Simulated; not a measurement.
Input for the program: R-wB97X-V/def2-TZVPPD on PH3 (SMILES P) with ghost functions, monomers drawn apart or pushed together. Files ending in .json are basis or fitting sets from the Basis Set Exchange.

Input:
```yaml
crystal:
  periodic: [false, false, false]
  atoms:
    - {symbol: P, position_ang: [-0.24764424, 0.17427799, -0.36627793]}
    - {symbol: H, position_ang: [0.82048349, -0.50433316, -0.99940564]}
    - {symbol: H, position_ang: [-1.26217927, -0.59182909, -0.98737294]}
    - {symbol: H, position_ang: [-0.29698101, 1.22822421, -1.30892415]}
basis:
  gaussian:
    orbitals: def2-TZVPPD.json
    ghost_atoms:
      - {symbol: O, position_ang: [-0.13606793, 0.65947503, 4.03026013]}
      - {symbol: Si, position_ang: [0.27138695, -0.67196428, 4.90800435]}
      - {symbol: H, position_ang: [-0.16782850, 0.56891341, 3.06696175]}
      - {symbol: H, position_ang: [-0.67799835, -1.79420640, 4.69018865]}
      - {symbol: H, position_ang: [0.23486716, -0.26574072, 6.32792206]}
      - {symbol: H, position_ang: [1.63131131, -1.16680600, 4.57064872]}
hamiltonian:
  xc: {name: wB97X-V}
scf: {lower_state_search: off}
```

It printed:

```
WARN dft: RAYON_NUM_THREADS=1 ignored (pool sized by the plan → 1); use --threads N
Functional definition: wB97X-V
these checks for a lower state are left out or cut short: stability, starts, cluster_reference, orbital_swaps, neighbouring_geometries, increment
integrals: 0.23 GiB planned
1194 factors; their error is unknown
integrals: 0.26 GiB planned
363 factors; integrals over basis functions are off by at most 4.0e-5 eV
mean field: 1.57 GiB planned
mean field evaluation 1: about -9335.8827 eV, gradient 7.0e0 eV
mean field evaluation 2: about -9336.0883 eV, gradient 3.2e0 eV
mean field evaluation 4: about -9336.1175 eV, gradient 1.8e-1 eV
mean field evaluation 8: about -9336.1227 eV, gradient 3.6e-2 eV
mean field -9336.12272039 eV, -343.0961817231 hartree, gradient 8.5e-6 eV, S^2 0.000000; 0 other end points of the search recorded, 0 dependent functions left out
reference -9336.12271848 eV, -343.0961816528 hartree; 9, 9 occupied and 246, 246 virtual orbitals, 1194 factors
Total energy: -9336.12271848 eV, -343.0961816528 hartree
Checks for a lower state left out: stability, starts, cluster_reference, orbital_swaps, neighbouring_geometries, increment
```

Self-consistency was reached.

Cost: around 4 core-seconds (rough).
